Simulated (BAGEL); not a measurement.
# HF/STO-3G (density fitting with qzvpp-jkfit) run of C2H3N (SMILES C#CN)

What is the vertical electron affinity of C2H3N at HF/STO-3G (density fitting with qzvpp-jkfit)? 

The results are computed with BAGEL 1.2.2.

1 further run of the same task is left out (set aside as unsound or not needed).

### 1 The molecule

C2H3N: 6 atoms, total charge 0, spin state singlet. As SMILES, `C#CN`. Geometry: relaxed at PBE0-D4/def2-TZVP.

Bond lengths: C1–C2 1.202 Å, C2–N3 1.344 Å, C1–H4 1.063 Å, N3–H5 1.009 Å, N3–H6 1.009 Å. Angles: C1–C2–N3 177.2°, C2–C1–H4 179.7°, C2–N3–H5 115.0°, C2–N3–H6 115.0°, H5–N3–H6 112.2°.

### 2 A single-point energy at HF/STO-3G (density fitting with qzvpp-jkfit)

Contents of hf.json:

```json
{ "bagel": [

{
  "title": "molecule",
  "basis": "sto-3g",
  "df_basis": "qzvpp-jkfit",
  "angstrom": true,
  "geometry": [
    { "atom": "C", "xyz": [   -1.168700,   -0.477700,   -0.707000 ] },
    { "atom": "C", "xyz": [   -0.183100,   -0.153000,   -0.100700 ] },
    { "atom": "N", "xyz": [    0.923600,    0.147300,    0.599600 ] },
    { "atom": "H", "xyz": [   -2.040400,   -0.760400,   -1.244800 ] },
    { "atom": "H", "xyz": [    1.728200,    0.390500,    0.041600 ] },
    { "atom": "H", "xyz": [    0.782500,    0.789200,    1.365100 ] }
  ]
},
{
  "title": "hf"
},
{
  "title": "print",
  "file": "orbitals.molden",
  "orbitals": true
}

]}
```

The run is started by

```sh
$ BAGEL_NUM_THREADS=1 BAGEL hf.json > hf.out
```

The program printed:

```text
* using 1 threads per process

  ===============================================================
  ===============================================================

  *** Geometry ***

  { "atom" : "C", "xyz" : [     -2.208523,     -0.902722,     -1.336036 ] },
  { "atom" : "C", "xyz" : [     -0.346009,     -0.289128,     -0.190295 ] },
  { "atom" : "N", "xyz" : [      1.745351,      0.278357,      1.133080 ] },
  { "atom" : "H", "xyz" : [     -3.855797,     -1.436948,     -2.352331 ] },
  { "atom" : "H", "xyz" : [      3.265825,      0.737938,      0.078613 ] },
  { "atom" : "H", "xyz" : [      1.478711,      1.491372,      2.579665 ] },

  Number of auxiliary basis functions:      281

  Since a DF basis is specified, we compute 2- and 3-index integrals:
    o Being stored without compression. Storage requirement is 0.001 GB

  Number of basis functions:       18
  Number of electrons      :       22

    * METHOD: MOLECULE                             0.05

  *** RHF ***

  === Nuclear Repulsion ===
    59.6834284718

      * DIIS with orbital gradients will be used.

  === RHF iteration (sto-3g) ===
      0       -130.14162841          0.01416366           0.00
      1       -130.16379576          0.00871412           0.00
      2       -130.16941630          0.00238153           0.00
      3       -130.17015483          0.00040617           0.00
      4       -130.17019713          0.00019180           0.00
      5       -130.17020989          0.00005485           0.00
      6       -130.17021105          0.00001539           0.00
      7       -130.17021113          0.00000303           0.00
      8       -130.17021113          0.00000103           0.00
      9       -130.17021113          0.00000067           0.00
     10       -130.17021113          0.00000015           0.00
     11       -130.17021113          0.00000006           0.00
     12       -130.17021113          0.00000003           0.00
     13       -130.17021113          0.00000001           0.00
     14       -130.17021113          0.00000000           0.00
    * SCF iteration converged.

    * Permanent dipole moment:
           (   -0.235873,    -0.548400,    -0.003311) a.u.

    * METHOD: HF                                   0.07

    * METHOD: PRINT                                0.00

  ===============================================================
```

Wall time 0.24 s (1 thread of Arm Neoverse V1, shared host).

### 3 The doublet anion

Contents of calc.json:

```json
{ "bagel": [

{
  "title": "molecule",
  "basis": "sto-3g",
  "df_basis": "qzvpp-jkfit",
  "angstrom": true,
  "geometry": [
    { "atom": "C", "xyz": [      -1.168700,      -0.477700,      -0.707000 ] },
    { "atom": "C", "xyz": [      -0.183100,      -0.153000,      -0.100700 ] },
    { "atom": "N", "xyz": [       0.923600,       0.147300,       0.599600 ] },
    { "atom": "H", "xyz": [      -2.040400,      -0.760400,      -1.244800 ] },
    { "atom": "H", "xyz": [       1.728200,       0.390500,       0.041600 ] },
    { "atom": "H", "xyz": [       0.782500,       0.789200,       1.365100 ] }
  ]
},

{ "title": "uhf", "charge": -1, "nopen": 1 },

{ "title": "print", "file": "orbitals.molden", "orbitals": true }

]}
```

The run is started by

```sh
$ BAGEL_NUM_THREADS=1 BAGEL calc.json > calc.out
```

The program printed:

```text
* using 1 threads per process

  ===============================================================
  ===============================================================

  *** Geometry ***

  { "atom" : "C", "xyz" : [     -2.208523,     -0.902722,     -1.336036 ] },
  { "atom" : "C", "xyz" : [     -0.346009,     -0.289128,     -0.190295 ] },
  { "atom" : "N", "xyz" : [      1.745351,      0.278357,      1.133080 ] },
  { "atom" : "H", "xyz" : [     -3.855797,     -1.436948,     -2.352331 ] },
  { "atom" : "H", "xyz" : [      3.265825,      0.737938,      0.078613 ] },
  { "atom" : "H", "xyz" : [      1.478711,      1.491372,      2.579665 ] },

  Number of auxiliary basis functions:      281

  Since a DF basis is specified, we compute 2- and 3-index integrals:
    o Being stored without compression. Storage requirement is 0.001 GB

  Number of basis functions:       18
  Number of electrons      :       22

    * METHOD: MOLECULE                             0.05

  *** Open-shell HF ***

  === Nuclear Repulsion ===
    59.6834284718

      * DIIS with orbital gradients will be used.

  === UHF iteration (sto-3g) ===
      0       -129.72980995          0.04235984           0.00
      1       -129.79625989          0.01153367           0.00
      2       -129.80051496          0.00489332           0.00
      3       -129.80147215          0.00171155           0.00
      4       -129.80176949          0.00061795           0.00
      5       -129.80185723          0.00042857           0.00
      6       -129.80194234          0.00018240           0.00
      7       -129.80198053          0.00007302           0.00
      8       -129.80200618          0.00002194           0.00
      9       -129.80201867          0.00001335           0.00
     10       -129.80202422          0.00001229           0.00
     11       -129.80203515          0.00000719           0.00
     12       -129.80204248          0.00000335           0.00
     13       -129.80204341          0.00000063           0.00
     14       -129.80204343          0.00000029           0.00
     15       -129.80204343          0.00000013           0.00
     16       -129.80204343          0.00000005           0.00
     17       -129.80204343          0.00000002           0.00
     18       -129.80204343          0.00000001           0.00
    * SCF iteration converged.

    * S^2 (UHF) is 0.7637

    * Permanent dipole moment:
           (   -0.943495,    -0.699039,    -0.463399) a.u.

    * METHOD: UHF                                  0.12

    * METHOD: PRINT                                0.00

  ===============================================================
```

It took 0.28 s on 1 thread of Arm Neoverse V1, shared host.

### 4 Results

Level: HF/STO-3G (density fitting with qzvpp-jkfit).

```
                                         quantity          value
                      singlet C2H3N: total energy  -130.17021 Eh
                     singlet C2H3N: dipole moment         1.52 D
                       singlet C2H3N: HOMO energy       -7.33 eV
                       singlet C2H3N: LUMO energy       10.83 eV
                     singlet C2H3N: HOMO–LUMO gap       18.15 eV
                      doublet anion: total energy  -129.80204 Eh
                              doublet anion: ⟨S²⟩          0.764
vertical electron affinity (to the doublet anion)     -10.018 eV
```

**Reading.** The anion lies 10.02 eV (967 kJ/mol) above the neutral: the electron isn't bound at this level, and such a value depends on the basis. Without diffuse functions anions come out too high. Hartree–Fock misses the correlation that binds many anions. In a minimal basis such a difference can be off by several eV, whatever the method.
